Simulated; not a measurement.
**C5H12S (3-Methyl-1-butanethiol): CCSD/6-31G(d) (spherical functions)**

Aim: the vertical singlet–triplet gap of C5H12S (3-Methyl-1-butanethiol) at CCSD/6-31G* (spherical functions), from 2 runs. 

The calculation is run with an electronic-structure code.

31 further runs of the same task are left out: 31 set aside as unsound or not needed. Runs told in other sessions of the task aren't counted.

## 1. Starting point

The species is C5H12S (18 atoms), meant as a singlet with charge 0. SMILES: `CC(C)CCS`. The coordinates come from a PBE0-D4/def2-TZVP relaxation. This is one conformer, not always the lowest.

Some bond lengths: C1–C2 1.521 Å, C2–C3 1.521 Å, C2–C4 1.525 Å, C4–C5 1.519 Å, C5–S6 1.814 Å, C1–H7 1.093 Å, C1–H8 1.095 Å, C1–H9 1.093 Å, C2–H10 1.096 Å, C3–H11 1.093 Å, C3–H12 1.092 Å, C3–H13 1.095 Å, C4–H14 1.099 Å, C4–H15 1.096 Å, C5–H16 1.091 Å, C5–H17 1.092 Å. Some angles: C1–C2–C3 110.8°, C1–C2–C4 109.9°, C3–C2–C4 112.1°, C2–C4–C5 116.2°, C4–C5–S6 115.2°, C1–C2–H10 108.3°, C3–C2–H10 108.0°, C4–C2–H10 107.5°, C2–C1–H7 111.2°, C2–C1–H8 110.9°.

## 2. A single-point energy at CCSD/6-31G(d) (spherical functions)

in.yaml reads:

```yaml
crystal:
  periodic: [false, false, false]
  atoms:
    - {symbol: C, position_ang: [0.561390, -0.683430, 1.839870]}
    - {symbol: C, position_ang: [-0.177310, -0.098980, 0.645160]}
    - {symbol: C, position_ang: [-1.360740, -0.974080, 0.260000]}
    - {symbol: C, position_ang: [0.790510, 0.102070, -0.516320]}
    - {symbol: C, position_ang: [0.211800, 0.740710, -1.767020]}
    - {symbol: S, position_ang: [-0.522930, 2.381780, -1.526760]}
    - {symbol: H, position_ang: [-0.102530, -0.789750, 2.701290]}
    - {symbol: H, position_ang: [0.961460, -1.675480, 1.605660]}
    - {symbol: H, position_ang: [1.400210, -0.049490, 2.139550]}
    - {symbol: H, position_ang: [-0.563890, 0.886970, 0.927390]}
    - {symbol: H, position_ang: [-2.012760, -1.144440, 1.120120]}
    - {symbol: H, position_ang: [-1.971030, -0.519080, -0.523210]}
    - {symbol: H, position_ang: [-1.023260, -1.952410, -0.098940]}
    - {symbol: H, position_ang: [1.208140, -0.873100, -0.802800]}
    - {symbol: H, position_ang: [1.638410, 0.705870, -0.172380]}
    - {symbol: H, position_ang: [0.970930, 0.807300, -2.548080]}
    - {symbol: H, position_ang: [-0.604750, 0.140230, -2.174440]}
    - {symbol: H, position_ang: [0.596370, 2.995330, -1.109050]}
basis:
  gaussian: {orbitals: 6-31G_st_-spherical.json}
magnetization: {spin_polarized: false, initial_magnetization: 0}
accuracy: high
correlation: {method: ccsd, frozen_orbitals: {C: 1, H: 0, S: 5}}
scf: {omitted_lower_state_checks: [cluster_reference, increment]}
```

The basis set 6-31G* is read from a file made from the Basis Set Exchange's data (not shown).

Run with:

```
dft run in.yaml --threads 1 --pin off --max-ram 3480MiB --events-out events.jsonl --progress --plain --runs-dir runs
```

The program printed, cut to the lines that bear on the results:

```text
Warning: RAYON_NUM_THREADS=1 ignored (pool sized by the plan → 1); use --threads N
Functional definition: HF
  name "HF"
[...]
2893 factors; integrals over basis functions are off by at most 4.0e-9 eV
[...]
mean field -16159.05766894 eV, -593.8344163308 hartree, gradient 1.8e-8 eV, S^2 0.000000; 0 other end points of the search recorded, 0 dependent functions left out
10 core orbitals not correlated: weight in the atoms' cores, before any rotation towards them, 1.000 or more for the frozen orbitals, at most 0.000 for the correlated occupied ones
reference -16159.05766894 eV, -593.8344163308 hartree; 19, 19 occupied and 83, 83 virtual orbitals, 2893 factors
second order -21.10240393 eV of doubles, -0.00000000 eV of singles
cycle   1  -22.49745359 eV  change    -1.4e0 eV  update   9.9e-2
[...]
cycle  19  -23.25500081 eV  change    2.0e-9 eV  update   2.7e-9
Total energy: -16182.31266975 eV, -594.6890218479 hartree
Checks for a lower state left out: cluster_reference, increment
```

It took 56 s on 1 thread of Arm Neoverse V1, shared host; peak memory 1.1 GiB.

## 3. The triplet

Edit in.yaml of step 2 so:

```diff
@@ -23,5 +23,5 @@
   gaussian: {orbitals: 6-31G_st_-spherical.json}
-magnetization: {spin_polarized: false, initial_magnetization: 0}
+magnetization: {spin_polarized: true, initial_magnetization: 2}
+correlation: {method: ccsd, frozen_orbitals: {C: 1, H: 0, S: 5}}
 accuracy: high
-correlation: {method: ccsd, frozen_orbitals: {C: 1, H: 0, S: 5}}
 scf: {omitted_lower_state_checks: [cluster_reference, increment]}
```

The basis set 6-31G* is read from a file made from the Basis Set Exchange's data (not shown).

Run with:

```
dft run in.yaml --threads 1 --pin off --max-ram 3480MiB --events-out events.jsonl --progress --plain --runs-dir runs
```

The program printed, cut to the lines that bear on the results:

```text
Warning: RAYON_NUM_THREADS=1 ignored (pool sized by the plan → 1); use --threads N
[... 2 set-up lines as earlier in the session ...]
[...]
2892 factors; integrals over basis functions are off by at most 4.0e-9 eV
[...]
mean field -16153.73908525 eV, -593.6389619853 hartree, gradient 3.0e-8 eV, S^2 2.017873; 4 other end points of the search recorded, 0 dependent functions left out
10 core orbitals not correlated: weight in the atoms' cores, before any rotation towards them, 1.000 or more for the frozen orbitals, at most 0.000 for the correlated occupied ones
reference -16153.73908525 eV, -593.6389619853 hartree; 20, 18 occupied and 82, 84 virtual orbitals, 2892 factors
second order -20.68199501 eV of doubles, -0.00000000 eV of singles
cycle   1  -22.09952612 eV  change    -1.4e0 eV  update   1.1e-1
[...]
cycle  29  -22.91079745 eV  change  -2.3e-10 eV  update   4.5e-9
Total energy: -16176.64988270 eV, -594.4809182621 hartree
Checks for a lower state left out: cluster_reference, increment
```

Wall time 4.8 min (1 thread of Arm Neoverse V1, shared host); peak memory 2.5 GiB.

## 4. What came out

Level: CCSD/6-31G* (spherical functions), 10 core orbitals frozen.

| quantity | value |
| --- | --- |
| singlet: total energy | -594.68902 Eh |
| singlet: correlation energy (10 core orbitals frozen) | -854.6 mEh |
| singlet: T1 diagnostic | 0.008 |
| triplet: total energy | -594.48092 Eh |
| triplet: correlation energy (10 core orbitals frozen) | -842.0 mEh |
| triplet: ⟨S²⟩ of the reference determinant | 2.018 |
| triplet: T1 diagnostic | 0.017 |
| vertical energy of the triplet above the singlet | 5.663 eV |

**Reading.** At this shape the triplet lies 5.66 eV (546 kJ/mol) above the singlet.
